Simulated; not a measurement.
**How the surface energy of the (110) face of diamond-structure Ge moves with the method**

No measured value is used here.

```
level (code)     value (J/m²)
---------------  ------------
LDA             1.54
PBE              ___
PBEsol          1.43
```

Question: What belongs in the gaps?

Answer: 
- PBE, value (J/m²): 1.26

Computed faces are unreconstructed, and symmetry holds the two atoms of each layer at the same height. The surface chains therefore can't buckle, which would lower the surface energy. Each level is taken at its own relaxed cell. The program's density-functional and Hartree–Fock values are scalar-relativistic unless marked +SOC, with PAW data made under PBE.
